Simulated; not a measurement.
Geometry (Å), basis def2-QZVPP:
```xyz
5

F     -1.07548    -0.31432    -0.00991
C     -0.01550     0.40315     0.03876
F      1.09632    -0.22771    -0.04220
H     -0.03196     1.15139     0.93878
H     -0.06260     1.30797    -0.70236
```

Output of a run of the program:

```
WARN dft: RAYON_NUM_THREADS=1 ignored (pool sized by the plan → 1); use --threads N
Functional definition: PBE0
integrals: 0.08 GiB planned
673 factors; their error is unknown
mean field: 1.19 GiB planned
mean field evaluation 1: about -6481.2567 eV, gradient 4.8e1 eV
mean field evaluation 2: about -6474.6052 eV, gradient 6.8e1 eV
mean field evaluation 4: about -6487.5009 eV, gradient 1.9e0 eV
mean field evaluation 8: about -6487.5208 eV, gradient 2.5e-2 eV
mean field evaluation 16: about -6487.5208 eV, gradient 1.5e-5 eV
mean field -6487.52079271 eV, -238.4119917325 hartree, gradient 1.3e-5 eV, S^2 0.754256; 0 other end points of the search recorded, 0 dependent functions left out
reference -6487.52081173 eV, -238.4119924316 hartree; 13, 12 occupied and 218, 219 virtual orbitals, 673 factors
Total energy: -6487.52081173 eV, -238.4119924316 hartree
```

Problem. Write an input that produces this run.

Solution. Several could match; the one computed here: 
```yaml
crystal:
  periodic: [false, false, false]
  atoms:
    - {symbol: F, position_ang: [-1.07548335, -0.31432039, -0.00990984]}
    - {symbol: C, position_ang: [-0.01550143, 0.40315107, 0.03875512]}
    - {symbol: F, position_ang: [1.09632475, -0.22770926, -0.04219575]}
    - {symbol: H, position_ang: [-0.03196128, 1.15138784, 0.93877589]}
    - {symbol: H, position_ang: [-0.06260276, 1.30797255, -0.70235629]}
basis:
  gaussian:
    orbitals: def2-QZVPP.json
hamiltonian:
  xc: {name: PBE0}
total_charge: 1
magnetization: {spin_polarized: true, initial_magnetization: 1}
``` A basis named .json is the Basis Set Exchange file of that set.

Keys are those of the program.
